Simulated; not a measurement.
**How the surface energy of the (10-10) face of hcp Co moves with the method**

No measured value is used here.

```tsv
level (code)	value (J/m²)
PBE	?
PBEsol	2.71
r²SCAN	2.37
```

Task: What belongs in the gaps?

Result: 
- PBE, value (J/m²): 2.29

Computed faces are unreconstructed. Each level is taken at its own relaxed cell. The program's density-functional and Hartree–Fock values are scalar-relativistic unless marked +SOC, with PAW data made under PBE.
